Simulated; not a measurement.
Born–Oppenheimer molecular dynamics of C$_{2}$H$_{7}$B (10 atoms, charge 0, multiplicity 1). It starts from a rough guess of a transition structure, not a stationary point.

These are results of an electronic-structure code, UKS PBE-D4/6-31G, not measurements.

| Item | Value |
| --- | --- |
| ensemble | NVE (velocity Verlet) |
| time step | 0.5 fs |
| steps asked | 150 |
| starting velocities drawn for | 300 K |
| seed | 445721 |

Frames 0.5 fs apart, positions in Å.

Velocities at 45.0 fs (Å/ps):

```
B 6.00 -18.54 6.25
H 43.87 11.14 39.51
C -5.87 -9.06 11.50
H 38.15 36.56 -10.37
C -10.46 9.78 -12.02
H 24.48 49.00 -114.47
H -33.26 77.77 52.28
H 9.29 16.76 -36.18
H 12.93 1.38 15.55
H 34.85 -2.34 -7.03
```

```xyz
10
Properties=species:S:1:pos:R:3 time_fs=45.0 energy_less_start_eV=-2.174 T=2398
B 0.122 -0.410 -0.276
H 0.457 -1.541 -0.878
C -0.809 0.486 -0.973
H -1.204 1.206 -0.252
C 0.485 -0.323 1.218
H -1.824 -0.063 -1.023
H -0.845 0.807 -2.010
H 0.767 -1.240 1.661
H -0.437 0.022 1.708
H 1.239 0.464 1.443
10
Properties=species:S:1:pos:R:3 time_fs=45.5 energy_less_start_eV=-2.234 T=2457
B 0.126 -0.419 -0.273
H 0.479 -1.534 -0.858
C -0.812 0.481 -0.967
H -1.185 1.226 -0.257
C 0.479 -0.318 1.212
H -1.810 -0.040 -1.080
H -0.860 0.846 -1.984
H 0.773 -1.233 1.644
H -0.430 0.023 1.717
H 1.256 0.462 1.439
10
Properties=species:S:1:pos:R:3 time_fs=46.0 energy_less_start_eV=-2.257 T=2479
B 0.129 -0.430 -0.270
H 0.500 -1.523 -0.836
C -0.816 0.477 -0.961
H -1.164 1.248 -0.263
C 0.474 -0.313 1.206
H -1.796 -0.018 -1.136
H -0.873 0.887 -1.960
H 0.780 -1.230 1.628
H -0.425 0.025 1.726
H 1.273 0.460 1.435
10
Properties=species:S:1:pos:R:3 time_fs=46.5 energy_less_start_eV=-2.243 T=2466
B 0.133 -0.441 -0.268
H 0.521 -1.509 -0.814
C -0.821 0.473 -0.956
H -1.143 1.273 -0.268
C 0.469 -0.307 1.200
H -1.782 0.001 -1.191
H -0.882 0.929 -1.938
H 0.788 -1.230 1.614
H -0.421 0.027 1.737
H 1.288 0.457 1.431
10
Properties=species:S:1:pos:R:3 time_fs=47.0 energy_less_start_eV=-2.194 T=2418
B 0.137 -0.453 -0.266
H 0.542 -1.494 -0.792
C -0.826 0.470 -0.950
H -1.122 1.299 -0.273
C 0.464 -0.301 1.195
H -1.769 0.017 -1.244
H -0.888 0.972 -1.918
H 0.799 -1.233 1.602
H -0.417 0.030 1.748
H 1.302 0.452 1.425
10
Properties=species:S:1:pos:R:3 time_fs=47.5 energy_less_start_eV=-2.109 T=2337
B 0.142 -0.466 -0.264
H 0.562 -1.477 -0.770
C -0.832 0.467 -0.945
H -1.101 1.325 -0.278
C 0.459 -0.295 1.189
H -1.759 0.029 -1.296
H -0.889 1.015 -1.900
H 0.810 -1.238 1.592
H -0.414 0.034 1.761
H 1.313 0.446 1.419
10
Properties=species:S:1:pos:R:3 time_fs=48.0 energy_less_start_eV=-1.991 T=2223
B 0.146 -0.478 -0.263
H 0.583 -1.461 -0.749
C -0.837 0.464 -0.939
H -1.081 1.349 -0.282
C 0.455 -0.288 1.185
H -1.752 0.038 -1.345
H -0.885 1.059 -1.884
H 0.821 -1.245 1.583
H -0.411 0.039 1.774
H 1.322 0.439 1.412
10
Properties=species:S:1:pos:R:3 time_fs=48.5 energy_less_start_eV=-1.844 T=2080
B 0.151 -0.490 -0.262
H 0.604 -1.445 -0.730
C -0.844 0.463 -0.934
H -1.062 1.372 -0.285
C 0.451 -0.281 1.180
H -1.747 0.043 -1.392
H -0.876 1.102 -1.870
H 0.833 -1.252 1.574
H -0.409 0.045 1.788
H 1.328 0.430 1.403
10
Properties=species:S:1:pos:R:3 time_fs=49.0 energy_less_start_eV=-1.675 T=1918
B 0.155 -0.503 -0.261
H 0.626 -1.432 -0.714
C -0.850 0.462 -0.929
H -1.043 1.391 -0.288
C 0.447 -0.275 1.176
H -1.745 0.046 -1.436
H -0.861 1.144 -1.856
H 0.844 -1.259 1.567
H -0.407 0.051 1.802
H 1.332 0.420 1.394
10
Properties=species:S:1:pos:R:3 time_fs=49.5 energy_less_start_eV=-1.501 T=1751
B 0.159 -0.515 -0.261
H 0.650 -1.423 -0.700
C -0.857 0.461 -0.924
H -1.027 1.407 -0.291
C 0.444 -0.268 1.173
H -1.744 0.047 -1.477
H -0.842 1.184 -1.842
H 0.854 -1.264 1.560
H -0.404 0.057 1.816
H 1.334 0.410 1.384
10
Properties=species:S:1:pos:R:3 time_fs=50.0 energy_less_start_eV=-1.339 T=1596
B 0.163 -0.526 -0.261
H 0.676 -1.418 -0.691
C -0.863 0.461 -0.919
H -1.012 1.419 -0.292
C 0.441 -0.262 1.170
H -1.745 0.047 -1.514
H -0.818 1.221 -1.828
H 0.863 -1.266 1.554
H -0.401 0.064 1.829
H 1.334 0.399 1.373
10
Properties=species:S:1:pos:R:3 time_fs=50.5 energy_less_start_eV=-1.207 T=1468
B 0.166 -0.537 -0.262
H 0.704 -1.418 -0.685
C -0.870 0.462 -0.916
H -1.001 1.427 -0.292
C 0.438 -0.256 1.169
H -1.746 0.045 -1.548
H -0.789 1.255 -1.814
H 0.870 -1.267 1.549
H -0.397 0.071 1.841
H 1.333 0.388 1.361
```

Of the whole run (75 fs, mean temperature of the second half 1692 K): The conserved energy stayed within 0.45 meV per atom of its start (net change -0.099 meV per atom), so the integration is sound. The system heated up, since it started high on the potential surface and ran downhill. A run of 0.075 ps of so small a system gives no equilibrium averages. The orbitals stay closed-shell, which can raise the energy where a bond breaks towards radicals; this wasn't checked here. Limits of this set-up: no polarisation functions.

Run time: 4.7 min on 1 thread of Arm Neoverse V1, with other jobs on the host, peak memory 0.1 GiB.
